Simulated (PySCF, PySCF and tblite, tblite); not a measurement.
# C₃H₅F₂N: a scan of pyramidal angle, part 3 of 4

PySCF and tblite. Atoms count from 0. Earlier steps stand in the parts before.

## Step 16: Couplings, coordinate held at -57: B3LYP/pcJ-1+6-31G*

The job: settings as JSON, then the geometry in Å.

```
{"job": {"kind": "j", "xc": "B3LYP", "basis": {"default": "6-31G*", "H": "pcJ-1", "F": "pcJ-1", "N": "pcJ-1"}, "nuclei": ["H", "F", "N"], "every": 1, "pop": false}, "charge": 0, "multiplicity": 1}
F      1.919481    -0.722584     0.823136
C      1.343913    -0.005244    -0.177849
F      2.136536     1.076960    -0.358771
C     -0.056424     0.411977     0.197503
C     -1.101045    -0.609017     0.229376
N     -1.045836     0.342817    -0.888930
H      1.369791    -0.611406    -1.094775
H     -0.075914     1.248329     0.888397
H     -1.905064    -0.535517     0.948943
H     -0.826162    -1.625112    -0.021620
H     -1.715194     1.048839    -0.575682
```

What it wrote:

```text
coarse grid: 9592 points
cycle   1  E = -371.6390177151  dE =  8.538e-01  |g| = 7.188e-01  |ddm| = 2.765e+00
cycle   2  E = -371.5507987039  dE =  8.822e-02  |g| = 1.074e+00  |ddm| = 9.895e-01
cycle   3  E = -371.7226155883  dE = -1.718e-01  |g| = 6.746e-02  |ddm| = 5.932e-01
cycle   4  E = -371.7233443970  dE = -7.288e-04  |g| = 3.370e-02  |ddm| = 7.959e-02
cycle   5  E = -371.7235987360  dE = -2.543e-04  |g| = 7.317e-03  |ddm| = 3.163e-02
cycle   6  E = -371.7236073304  dE = -8.594e-06  |g| = 3.195e-03  |ddm| = 6.705e-03
cycle   7  E = -371.7236092364  dE = -1.906e-06  |g| = 5.508e-04  |ddm| = 2.443e-03
final grid: 94688 points
cycle   8  E = -371.7255027057  dE = -1.011e-04  |g| = 7.966e-03  |ddm| = 1.881e-02
cycle   9  E = -371.7254915713  dE =  1.113e-05  |g| = 1.155e-02  |ddm| = 1.292e-02
cycle  10  E = -371.7255145815  dE = -2.301e-05  |g| = 7.736e-04  |ddm| = 7.472e-03
cycle  11  E = -371.7255146717  dE = -9.014e-08  |g| = 3.490e-04  |ddm| = 7.392e-04
cycle  12  E = -371.7255146961  dE = -2.443e-08  |g| = 7.465e-05  |ddm| = 2.826e-04
cycle  13  E = -371.7255146971  dE = -1.010e-09  |g| = 2.747e-05  |ddm| = 6.911e-05
cycle  14  E = -371.7255146972  dE = -1.244e-10  |g| = 6.160e-06  |ddm| = 1.919e-05
converged SCF energy = -371.7255146972

Indirect spin-spin couplings (Hz)
  i      j    bonds     total        FC       PSO       DSO        SD
  0 F    2 F    2    272.326    58.457   123.108    -0.608    91.369
  0 F    5 N    3     -2.201    -3.310     1.250     0.133    -0.274
  0 F    6 H    2     62.236    65.763     0.904    -0.891    -3.539
  0 F    7 H    3     -0.412    -0.616     0.787    -0.513    -0.071
  0 F    8 H    4      1.291     1.541     0.689    -0.823    -0.115
  0 F    9 H    4      1.022    -0.208     1.060     0.402    -0.233
  0 F   10 H    4      5.179     5.638     1.066    -1.696     0.171
  2 F    5 N    3      0.133    -0.499     0.567     0.056     0.009
  2 F    6 H    2     59.997    63.197     1.205    -0.919    -3.487
  2 F    7 H    3     10.891    10.987     0.044     0.276    -0.415
  2 F    8 H    4      0.618     1.088     0.803    -1.454     0.180
  2 F    9 H    4     -2.805    -1.793     0.310    -1.312    -0.010
  2 F   10 H    4     -0.349     0.046     0.792    -1.032    -0.155
  5 N    6 H    3     -0.931    -0.891     0.019    -0.094     0.035
  5 N    7 H    2      0.264     0.283    -0.236     0.160     0.058
  5 N    8 H    2      0.626     0.650    -0.282     0.190     0.068
  5 N    9 H    2     -7.414    -7.284    -0.320     0.123     0.066
  5 N   10 H    1    -50.677   -47.538    -2.754    -0.284    -0.101
  6 H    7 H    3      5.724     6.694     1.757    -2.728         -
  6 H    8 H    4     -0.785    -0.278     1.214    -1.721         -
  6 H    9 H    4      0.176    -0.171    -1.017     1.365         -
  6 H   10 H    4     -0.464    -0.321     1.843    -1.985         -
  7 H    8 H    3      7.296     7.481     0.180    -0.365         -
  7 H    9 H    3      2.749     3.686     1.855    -2.792         -
  7 H   10 H    3      9.847     9.688    -0.518     0.677         -
  8 H    9 H    2     -2.697    -1.929     2.094    -2.862         -
  8 H   10 H    3     10.952    10.865    -0.296     0.383         -
  9 H   10 H    3      9.496    10.105     2.862    -3.471         -
```

Wall time 14 s (1 thread of Arm Neoverse V2, shared host); peak memory 0.74 GiB.

In short: HOMO -7.69 eV, LUMO 0.70 eV; dipole 2.68 D.

## Step 17: Couplings, coordinate held at 38: B3LYP/pcJ-1+6-31G*

The job: settings as JSON, then the geometry in Å.

```
{"job": {"kind": "j", "xc": "B3LYP", "basis": {"default": "6-31G*", "H": "pcJ-1", "F": "pcJ-1", "N": "pcJ-1"}, "nuclei": ["H", "F", "N"], "every": 1, "pop": false}, "charge": 0, "multiplicity": 1}
F      1.996416    -0.721800     0.657317
C      1.279109     0.037229    -0.210492
F      2.037975     1.134158    -0.459282
C     -0.056350     0.424934     0.384087
C     -1.161182    -0.590750     0.325258
N     -1.191805     0.600135    -0.438314
H      1.188003    -0.525650    -1.153961
H      0.027954     1.095795     1.233258
H     -1.871440    -0.642796     1.139455
H     -0.937328    -1.548544    -0.139567
H     -1.280316     0.762789    -1.424238
```

What it wrote:

```text
coarse grid: 9592 points
cycle   1  E = -371.6258058342  dE =  9.167e-01  |g| = 7.405e-01  |ddm| = 2.794e+00
cycle   2  E = -371.5213066332  dE =  1.045e-01  |g| = 1.128e+00  |ddm| = 1.080e+00
cycle   3  E = -371.7154200182  dE = -1.941e-01  |g| = 5.832e-02  |ddm| = 6.376e-01
cycle   4  E = -371.7159308223  dE = -5.108e-04  |g| = 3.313e-02  |ddm| = 7.578e-02
cycle   5  E = -371.7161820826  dE = -2.513e-04  |g| = 5.723e-03  |ddm| = 3.100e-02
cycle   6  E = -371.7161877226  dE = -5.640e-06  |g| = 1.972e-03  |ddm| = 4.628e-03
final grid: 94688 points
cycle   7  E = -371.7175089290  dE = -9.966e-05  |g| = 6.927e-03  |ddm| = 1.571e-02
cycle   8  E = -371.7175006006  dE =  8.328e-06  |g| = 1.007e-02  |ddm| = 1.080e-02
cycle   9  E = -371.7175173383  dE = -1.674e-05  |g| = 6.262e-04  |ddm| = 6.257e-03
cycle  10  E = -371.7175173861  dE = -4.787e-08  |g| = 3.399e-04  |ddm| = 6.619e-04
cycle  11  E = -371.7175174096  dE = -2.345e-08  |g| = 5.842e-05  |ddm| = 2.783e-04
cycle  12  E = -371.7175174101  dE = -5.201e-10  |g| = 2.281e-05  |ddm| = 5.129e-05
converged SCF energy = -371.7175174101

Indirect spin-spin couplings (Hz)
  i      j    bonds     total        FC       PSO       DSO        SD
  0 F    2 F    2    277.926    59.212   126.583    -0.614    92.745
  0 F    5 N    3      5.866     4.524     2.253     0.147    -1.058
  0 F    6 H    2     60.180    63.522     1.059    -0.861    -3.541
  0 F    7 H    3     -1.705    -1.764     0.482    -0.293    -0.130
  0 F    8 H    4      3.132     3.413     0.671    -0.801    -0.151
  0 F    9 H    4      0.697    -0.180     0.958     0.200    -0.281
  0 F   10 H    4     -3.561    -2.694     0.506    -1.487     0.114
  2 F    5 N    3      0.776     0.450     0.178     0.055     0.093
  2 F    6 H    2     61.438    64.847     0.999    -0.861    -3.548
  2 F    7 H    3      9.601     9.533     0.335     0.046    -0.314
  2 F    8 H    4      2.947     3.378     0.842    -1.475     0.203
  2 F    9 H    4     -2.405    -1.503     0.342    -1.218    -0.026
  2 F   10 H    4      2.500     1.969     0.961    -0.327    -0.103
  5 N    6 H    3     -0.718    -0.743     0.002    -0.025     0.049
  5 N    7 H    2     -7.985    -7.957    -0.216     0.109     0.079
  5 N    8 H    2     -8.068    -8.062    -0.226     0.138     0.082
  5 N    9 H    2      0.758     0.778    -0.191     0.179    -0.009
  5 N   10 H    1    -97.617   -94.754    -2.016    -0.386    -0.462
  6 H    7 H    3      6.860     7.839     1.792    -2.771         -
  6 H    8 H    4     -0.664    -0.190     1.143    -1.617         -
  6 H    9 H    4      0.307    -0.123    -1.225     1.656         -
  7 H    8 H    3      3.022     3.150     0.201    -0.329         -
  7 H    9 H    3      0.037     0.894     1.844    -2.701         -
  7 H   10 H    3      2.550     2.903     2.823    -3.176         -
  8 H    9 H    2      2.030     2.829     2.091    -2.890         -
  8 H   10 H    3      3.705     4.112     2.967    -3.373         -
  9 H   10 H    3      6.980     7.221     1.231    -1.473         -
```

Run time: 14 s. Hardware: 1 thread of Arm Neoverse V2, shared host; peak memory 0.74 GiB.

This run: HOMO -6.76 eV, LUMO 1.11 eV; dipole 2.32 D.

## Step 18: Couplings, coordinate held at -38: B3LYP/pcJ-1+6-31G*

The job: settings as JSON, then the geometry in Å.

```
{"job": {"kind": "j", "xc": "B3LYP", "basis": {"default": "6-31G*", "H": "pcJ-1", "F": "pcJ-1", "N": "pcJ-1"}, "nuclei": ["H", "F", "N"], "every": 1, "pop": false}, "charge": 0, "multiplicity": 1}
F      1.980915    -0.720252     0.762236
C      1.346347     0.014452    -0.187430
F      2.120658     1.110003    -0.382312
C     -0.038674     0.404062     0.269270
C     -1.131270    -0.626093     0.278527
N     -1.046260     0.371706    -0.721237
H      1.329881    -0.565861    -1.120971
H     -0.035297     1.158405     1.055433
H     -1.869927    -0.559472     1.073173
H     -0.911220    -1.634389    -0.048276
H     -1.696732     1.069617    -1.029456
```

What it wrote:

```text
coarse grid: 9592 points
cycle   1  E = -371.6314112117  dE =  9.147e-01  |g| = 7.268e-01  |ddm| = 2.794e+00
cycle   2  E = -371.5383828666  dE =  9.303e-02  |g| = 1.089e+00  |ddm| = 9.870e-01
cycle   3  E = -371.7169951133  dE = -1.786e-01  |g| = 6.163e-02  |ddm| = 5.943e-01
cycle   4  E = -371.7175920534  dE = -5.969e-04  |g| = 3.229e-02  |ddm| = 8.236e-02
cycle   5  E = -371.7178289855  dE = -2.369e-04  |g| = 5.608e-03  |ddm| = 3.147e-02
cycle   6  E = -371.7178351629  dE = -6.177e-06  |g| = 1.400e-03  |ddm| = 5.299e-03
final grid: 94688 points
cycle   7  E = -371.7195549707  dE = -1.009e-04  |g| = 7.595e-03  |ddm| = 1.799e-02
cycle   8  E = -371.7195444786  dE =  1.049e-05  |g| = 1.112e-02  |ddm| = 1.239e-02
cycle   9  E = -371.7195653327  dE = -2.085e-05  |g| = 6.193e-04  |ddm| = 7.199e-03
cycle  10  E = -371.7195653857  dE = -5.295e-08  |g| = 3.319e-04  |ddm| = 6.586e-04
cycle  11  E = -371.7195654088  dE = -2.309e-08  |g| = 4.370e-05  |ddm| = 2.601e-04
cycle  12  E = -371.7195654091  dE = -3.964e-10  |g| = 1.376e-05  |ddm| = 5.216e-05
converged SCF energy = -371.7195654091

Indirect spin-spin couplings (Hz)
  i      j    bonds     total        FC       PSO       DSO        SD
  0 F    2 F    2    275.771    59.036   125.710    -0.606    91.631
  0 F    5 N    3     -9.730   -10.843     1.142     0.133    -0.161
  0 F    6 H    2     62.126    65.623     0.937    -0.904    -3.530
  0 F    7 H    3     -1.115    -1.200     0.606    -0.390    -0.131
  0 F    8 H    4      1.769     1.993     0.663    -0.777    -0.110
  0 F    9 H    4      0.827    -0.155     0.943     0.258    -0.218
  0 F   10 H    4      8.845     9.010     1.333    -1.848     0.351
  2 F    5 N    3      1.221     0.516     0.487     0.054     0.164
  2 F    6 H    2     61.232    64.535     1.134    -0.906    -3.532
  2 F    7 H    3      8.093     7.977     0.283     0.153    -0.320
  2 F    8 H    4     -0.621    -0.218     0.797    -1.417     0.217
  2 F    9 H    4     -2.999    -2.053     0.364    -1.287    -0.023
  2 F   10 H    4     -0.286     0.022     0.847    -0.950    -0.205
  5 N    6 H    3     -0.833    -0.810     0.061    -0.090     0.006
  5 N    7 H    2      0.812     0.841    -0.170     0.160    -0.018
  5 N    8 H    2      1.074     1.093    -0.201     0.188    -0.007
  5 N    9 H    2     -7.820    -7.816    -0.214     0.126     0.084
  5 N   10 H    1    -98.474   -95.695    -1.967    -0.377    -0.434
  6 H    7 H    3      5.748     6.709     1.794    -2.755         -
  6 H    8 H    4     -0.636    -0.158     1.209    -1.687         -
  6 H    9 H    4      0.237    -0.088    -0.963     1.289         -
  6 H   10 H    4     -0.339    -0.276     1.435    -1.499         -
  7 H    8 H    3      4.645     4.741     0.016    -0.112         -
  7 H    9 H    3      0.202     1.056     1.844    -2.697         -
  7 H   10 H    3      6.524     6.732     1.146    -1.355         -
  8 H    9 H    2      2.456     3.264     2.099    -2.906         -
  8 H   10 H    3      6.252     6.502     1.335    -1.584         -
  9 H   10 H    3      3.515     3.911     2.950    -3.346         -
```

Run time: 14 s. Hardware: 1 thread of Arm Neoverse V2, shared host; peak memory 0.74 GiB.

Key values: HOMO -6.81 eV, LUMO 1.17 eV; dipole 2.82 D.

## Step 19: Couplings, coordinate held at 50.2: B3LYP/pcJ-1+6-31G*

The job: settings as JSON, then the geometry in Å.

```
{"job": {"kind": "j", "xc": "B3LYP", "basis": {"default": "6-31G*", "H": "pcJ-1", "F": "pcJ-1", "N": "pcJ-1"}, "nuclei": ["H", "F", "N"], "every": 1, "pop": false}, "charge": 0, "multiplicity": 1}
F      1.995761    -0.718149     0.610211
C      1.255671     0.056499    -0.223861
F      2.000671     1.163002    -0.463953
C     -0.064745     0.414250     0.409625
C     -1.173623    -0.566167     0.337124
N     -1.220619     0.663919    -0.412755
H      1.148156    -0.487785    -1.177714
H      0.030022     1.054074     1.279831
H     -1.868742    -0.622827     1.162190
H     -0.999445    -1.507736    -0.171643
H     -1.061362     0.565572    -1.410833
```

What it wrote:

```text
coarse grid: 9592 points
cycle   1  E = -371.6350258518  dE =  8.827e-01  |g| = 7.389e-01  |ddm| = 2.778e+00
cycle   2  E = -371.5318709968  dE =  1.032e-01  |g| = 1.125e+00  |ddm| = 1.073e+00
cycle   3  E = -371.7244899314  dE = -1.926e-01  |g| = 6.127e-02  |ddm| = 6.341e-01
cycle   4  E = -371.7250542850  dE = -5.644e-04  |g| = 3.350e-02  |ddm| = 7.395e-02
cycle   5  E = -371.7253087326  dE = -2.544e-04  |g| = 6.551e-03  |ddm| = 3.083e-02
cycle   6  E = -371.7253156162  dE = -6.884e-06  |g| = 2.612e-03  |ddm| = 5.254e-03
final grid: 94688 points
cycle   7  E = -371.7266706546  dE = -1.020e-04  |g| = 6.571e-03  |ddm| = 1.776e-02
cycle   8  E = -371.7266629341  dE =  7.720e-06  |g| = 9.530e-03  |ddm| = 9.848e-03
cycle   9  E = -371.7266783193  dE = -1.539e-05  |g| = 7.146e-04  |ddm| = 5.902e-03
cycle  10  E = -371.7266783848  dE = -6.550e-08  |g| = 3.603e-04  |ddm| = 7.303e-04
cycle  11  E = -371.7266784113  dE = -2.644e-08  |g| = 7.910e-05  |ddm| = 2.977e-04
cycle  12  E = -371.7266784123  dE = -9.923e-10  |g| = 2.359e-05  |ddm| = 6.326e-05
converged SCF energy = -371.7266784123

Indirect spin-spin couplings (Hz)
  i      j    bonds     total        FC       PSO       DSO        SD
  0 F    2 F    2    277.319    59.483   125.707    -0.619    92.748
  0 F    5 N    3      9.169     7.359     2.802     0.150    -1.142
  0 F    6 H    2     59.491    62.804     1.094    -0.843    -3.564
  0 F    7 H    3     -0.505    -0.618     0.513    -0.279    -0.121
  0 F    8 H    4      2.187     2.465     0.686    -0.822    -0.142
  0 F    9 H    4      0.657    -0.174     0.959     0.122    -0.250
  0 F   10 H    4     -3.121    -2.114     0.313    -1.235    -0.085
  2 F    5 N    3      0.624     0.437     0.143     0.053    -0.009
  2 F    6 H    2     61.342    64.766     0.969    -0.858    -3.536
  2 F    7 H    3      9.942     9.846     0.368     0.021    -0.294
  2 F    8 H    4      3.377     3.822     0.846    -1.482     0.191
  2 F    9 H    4     -2.551    -1.622     0.335    -1.231    -0.033
  2 F   10 H    4      1.631     0.893     1.035    -0.061    -0.236
  5 N    6 H    3     -0.784    -0.801    -0.042    -0.014     0.073
  5 N    7 H    2     -9.073    -8.995    -0.261     0.103     0.080
  5 N    8 H    2     -8.667    -8.609    -0.278     0.134     0.085
  5 N    9 H    2      0.562     0.595    -0.227     0.182     0.014
  5 N   10 H    1    -64.832   -61.851    -2.421    -0.337    -0.223
  6 H    7 H    3      6.851     7.849     1.788    -2.786         -
  6 H    8 H    4     -0.729    -0.240     1.143    -1.632         -
  6 H    9 H    4      0.240    -0.178    -1.200     1.618         -
  7 H    8 H    3      4.905     5.011     0.156    -0.262         -
  7 H    9 H    3      1.577     2.472     1.866    -2.761         -
  7 H   10 H    3      7.444     7.890     2.846    -3.292         -
  8 H    9 H    2     -1.060    -0.255     2.124    -2.929         -
  8 H   10 H    3      8.496     8.994     2.969    -3.467         -
  9 H   10 H    3     11.963    12.019     0.309    -0.365         -
```

Wall time 14 s (1 thread of Arm Neoverse V2, shared host); peak memory 0.74 GiB.

Key values: HOMO -7.24 eV, LUMO 0.84 eV; dipole 2.20 D.

## Step 20: Couplings, coordinate held at 18.9: B3LYP/pcJ-1+6-31G*

The job: settings as JSON, then the geometry in Å.

```
{"job": {"kind": "j", "xc": "B3LYP", "basis": {"default": "6-31G*", "H": "pcJ-1", "F": "pcJ-1", "N": "pcJ-1"}, "nuclei": ["H", "F", "N"], "every": 1, "pop": false}, "charge": 0, "multiplicity": 1}
F      1.997558    -0.722106     0.694630
C      1.305307     0.025406    -0.203255
F      2.070197     1.121187    -0.441380
C     -0.050654     0.422112     0.348964
C     -1.149125    -0.605675     0.313275
N     -1.152110     0.533630    -0.504704
H      1.238047    -0.548425    -1.140898
H      0.024118     1.115226     1.185096
H     -1.863724    -0.636822     1.129648
H     -0.917363    -1.583589    -0.108226
H     -1.459011     0.906130    -1.370560
```

What it wrote:

```text
coarse grid: 9592 points
cycle   1  E = -371.6160151068  dE =  9.469e-01  |g| = 7.375e-01  |ddm| = 2.808e+00
cycle   2  E = -371.5114557733  dE =  1.046e-01  |g| = 1.125e+00  |ddm| = 1.037e+00
cycle   3  E = -371.7045415784  dE = -1.931e-01  |g| = 5.527e-02  |ddm| = 6.269e-01
cycle   4  E = -371.7049852003  dE = -4.436e-04  |g| = 3.405e-02  |ddm| = 7.535e-02
cycle   5  E = -371.7052528090  dE = -2.676e-04  |g| = 4.858e-03  |ddm| = 3.113e-02
cycle   6  E = -371.7052567726  dE = -3.964e-06  |g| = 1.873e-03  |ddm| = 4.014e-03
final grid: 94688 points
cycle   7  E = -371.7067569329  dE = -9.955e-05  |g| = 7.152e-03  |ddm| = 1.658e-02
cycle   8  E = -371.7067479076  dE =  9.025e-06  |g| = 1.046e-02  |ddm| = 1.124e-02
cycle   9  E = -371.7067657735  dE = -1.787e-05  |g| = 5.746e-04  |ddm| = 6.489e-03
cycle  10  E = -371.7067658125  dE = -3.903e-08  |g| = 3.347e-04  |ddm| = 6.281e-04
cycle  11  E = -371.7067658356  dE = -2.314e-08  |g| = 4.817e-05  |ddm| = 2.676e-04
cycle  12  E = -371.7067658360  dE = -3.511e-10  |g| = 2.106e-05  |ddm| = 4.549e-05
converged SCF energy = -371.7067658360

Indirect spin-spin couplings (Hz)
  i      j    bonds     total        FC       PSO       DSO        SD
  0 F    2 F    2    278.533    58.242   128.108    -0.612    92.795
  0 F    5 N    3      0.256    -0.921     1.804     0.143    -0.770
  0 F    6 H    2     60.977    64.368     1.014    -0.875    -3.531
  0 F    7 H    3     -2.012    -2.050     0.474    -0.285    -0.151
  0 F    8 H    4      3.537     3.800     0.656    -0.776    -0.143
  0 F    9 H    4      0.840    -0.043     0.935     0.226    -0.278
  0 F   10 H    4     -1.134    -0.538     0.797    -1.678     0.285
  2 F    5 N    3      0.951     0.452     0.289     0.055     0.156
  2 F    6 H    2     61.529    64.888     1.064    -0.878    -3.544
  2 F    7 H    3      8.516     8.462     0.299     0.093    -0.338
  2 F    8 H    4      1.616     2.024     0.834    -1.456     0.214
  2 F    9 H    4     -2.558    -1.684     0.367    -1.230    -0.010
  2 F   10 H    4      2.681     2.463     0.927    -0.587    -0.123
  5 N    6 H    3     -0.589    -0.601     0.037    -0.040     0.015
  5 N    7 H    2     -3.949    -3.933    -0.191     0.125     0.050
  5 N    8 H    2     -4.075    -4.080    -0.201     0.152     0.054
  5 N    9 H    2      0.653     0.657    -0.180     0.167     0.009
  5 N   10 H    1   -132.895  -130.086    -1.740    -0.430    -0.640
  6 H    7 H    3      6.464     7.422     1.797    -2.755         -
  6 H    8 H    4     -0.625    -0.158     1.152    -1.620         -
  6 H    9 H    4      0.316    -0.081    -1.162     1.559         -
  7 H    8 H    3      2.303     2.442     0.159    -0.298         -
  7 H    9 H    3     -0.670     0.173     1.824    -2.667         -
  7 H   10 H    3     -2.248    -1.929     2.591    -2.910         -
  8 H    9 H    2      4.591     5.359     2.049    -2.816         -
  8 H   10 H    3     -1.819    -1.451     2.752    -3.119         -
  9 H   10 H    3     -0.416    -0.087     1.983    -2.312         -
```

It took 16 s on 1 thread of Arm Neoverse V2, shared host; peak memory 0.74 GiB.

In short: HOMO -6.47 eV, LUMO 1.37 eV; dipole 2.49 D.

(Continued in part 4 of 4.)
